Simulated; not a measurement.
Input file:

```yaml
crystal:
  periodic: [false, false, false]
  atoms:
    - {symbol: C, position_ang: [0.000000, 0.000000, 0.000000]}
    - {symbol: H, position_ang: [0.000000, 0.000000, 0.916000]}
basis:
  gaussian: {orbitals: def2-mTZVP}
magnetization: {spin_polarized: true, initial_magnetization: 1}
correlation: {method: ccsdt_q_b, electrons: outside_noble_gas, diis_vectors: 2}
output: {forces: true}
```

```sh
$ dft run in.yaml --threads 1 --pin off --events-out ev --progress --plain --max-ram 2393MiB
```

The program prints:

```
343 factors; integrals over basis functions are off by at most 1.1e-7 eV
mean field evaluation 1: about -1040.3651 eV, gradient 7.1e0 eV
mean field evaluation 2: about -1040.3656 eV, gradient 7.1e0 eV
mean field evaluation 4: about -1040.7495 eV, gradient 3.8e-1 eV
mean field evaluation 8: about -1040.7517 eV, gradient 2.6e-4 eV
mean field evaluation 16: about -1040.8609 eV, gradient 2.3e-3 eV
mean field evaluation 32: about -1040.7517 eV, gradient 1.0e-5 eV
mean field evaluation 64: about -1039.0324 eV, gradient 4.9e-2 eV
mean field evaluation 96: about -1040.2157 eV, gradient 4.6e0 eV
mean field evaluation 128: about -1035.7615 eV, gradient 1.3e1 eV
mean field evaluation 160: about -1038.5926 eV, gradient 2.4e0 eV
...
cycle  57  -2.61165733 eV  change    7.3e-8 eV  update   1.8e-6
cycle  58  -2.61165688 eV  change    4.5e-7 eV  update   1.7e-6
cycle  59  -2.61165561 eV  change    1.3e-6 eV  update   1.5e-6
cycle  60  -2.61165394 eV  change    1.7e-6 eV  update   1.3e-6
cycle  61  -2.61165138 eV  change    2.6e-6 eV  update   1.1e-6
cycle  62  -2.61164914 eV  change    2.2e-6 eV  update   8.2e-7
cycle  63  -2.61164757 eV  change    1.6e-6 eV  update   6.0e-7
cycle  64  -2.61164646 eV  change    1.1e-6 eV  update   4.8e-7
cycle  65  -2.61164569 eV  change    7.6e-7 eV  update   4.1e-7
cycle  66  -2.61164520 eV  change    4.9e-7 eV  update   3.7e-7
perturbative correction -0.00121506 eV, -0.0000446527 hartree
the calculation of the forces begins
Total energy: -1043.47374500 eV, -38.3469528370 hartree
Atom 0 at     0.000000     0.000000     0.000000 Å, force    -0.000000     0.000000   -10.965886 eV/Å
Atom 1 at     0.000000     0.000000     0.916000 Å, force     0.000000     0.000000    10.965886 eV/Å
Dipole moment:     0.000036     0.000000     0.385345 e Å
```

Forces (eV/Å):
```
C     0.000   0.000 -10.966
H     0.000   0.000  10.966
```

Ran on 1 thread of Arm Neoverse V1, shared host: 9 s wall, 0.15 GiB peak host memory.
